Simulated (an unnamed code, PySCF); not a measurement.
Molecule: CH$_{3}$Li (charge 0, singlet). SMILES: [Li][CH3]
Geometry: optimised at B3LYP-D3(BJ)/def2-TZVP (unnamed code).


Quantity: enthalpy of formation at 298 K (from the atomisation energy, B3LYP-D3(BJ)/def2-TZVP harmonic zero-point and thermal terms from PySCF, and the atoms' enthalpies of formation in the G2/97 table; no spin-orbit terms, and no core term in the frozen-core levels), in kcal/mol. Correlated levels leave the core frozen unless marked. UHF or UKS for open shells. No spin-orbit coupling. No relativistic terms. The coupled-cluster limit lacks core correlation, which all-electron functionals hold. CBS(X,Y): correlation extrapolated as X^-3; Hartree-Fock from the larger set.

| level | program | enthalpy of formation at 298 K (kcal/mol) |
|---|---|---|
| HF/6-31G | unnamed code | 131.2 |

### Question
Predict the CCSD(T)/CBS(def2-TZVPPD,def2-QZVPPD) result (unnamed code).

### Answer
26.1 kcal/mol
